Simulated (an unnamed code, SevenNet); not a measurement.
Elastic constant C44 (GPa) of 29 elemental solids other than molecular ones, computed with the machine-learned potential SevenNet-0 (trained on PBE and PBE+U data) and with r²SCAN in the unnamed code (PAW). The set holds measured phases with no doubt noted on the run or the magnetic state but for the caveats below. 4 more of the class have both values but aren't in it, for one of these reasons: built or high-temperature cells, doubts on the run or the magnetic state, unlike cells, values of zero, layered or molecular crystals. Solids without a value at one level (not run, failed, or a magnetic order lost), or held back for tests, aren't counted.

All rows, in order of the shift (worked out from unrounded values):

| solid | SevenNet-0 | r²SCAN | shift (%) |
|---|---|---|---|
| bcc K | 7.56 | 2.68 | -65 |
| fcc Pt | 78.0 | 58.7 | -25 |
| fcc Sr | 11.2 | 8.93 | -20 |
| fcc Pd | 72.9 | 60.1 | -17.5 |
| bcc Li | 9.64 | 11.3 | +17.7 |
| diamond-structure Si | 57.9 | 81.4 | +41 |
| bcc Na | 4.57 | 6.49 | +42 |
| diamond | 354 | 587 | +66 |
| fcc Al | 24.1 | 40.4 | +68 |
| hcp Sc | 13.6 | 23.6 | +74 |
| fcc Ca | 9.49 | 17.4 | +83 |
| fcc Cu | 50.2 | 93.7 | +87 |
| hcp Mg | 10.9 | 22.2 | +104 |
| fcc Ag | 21.3 | 45.7 | +114 |
| fcc Rh | 90.5 | 197 | +118 |
| fcc Pb | 7.29 | 17.1 | +134 |
| double-hcp La | 4.08 | 12.3 | +200 |
| hcp Y | 7.35 | 23.3 | +217 |
| fcc Ir | 85.9 | 277 | +222 |
| hcp Zr | 10.6 | 34.4 | +224 |
| hcp Tc | 42.5 | 140 | +230 |
| hcp Ti | 15.1 | 51.7 | +241 |
| hcp Be | 49.5 | 178 | +259 |
| fcc Au | 8.67 | 31.7 | +265 |
| hcp Re | 37.4 | 164 | +337 |
| hcp Os | 59.9 | 276 | +360 |
| hcp Zn | 7.03 | 43.6 | +519 |
| diamond-structure Ge | 10.4 | 67.3 | +547 |
| hcp Cd | 0.43 | 16.6 | +3733 |

The shift from SevenNet-0 to r²SCAN has a median of +118 %, and eight in ten lie between -18.0 % and +392 %; r²SCAN is the larger in 25 of 29. Each level is at its own cell, so the shift holds the change of volume too.

The unnamed code's runs of these crystals have no spin polarisation. A magnetic state wasn't tried for fcc Pd, hcp Sc, fcc Pt, hcp Ti, hcp Y, fcc Rh with meta-GGA or hybrid levels, which favour moments.

Spin–orbit coupling is left out, also for the solids with elements from indium on (fcc Pt, hcp Os, double-hcp La, fcc Ir, hcp Re, fcc Pb, fcc Au); its size isn't shown.

Each level is taken at its own relaxed cell. The unnamed code's density-functional and Hartree–Fock values are scalar-relativistic unless marked +SOC, with PAW data made under PBE.

The unnamed code is an electronic-structure program.
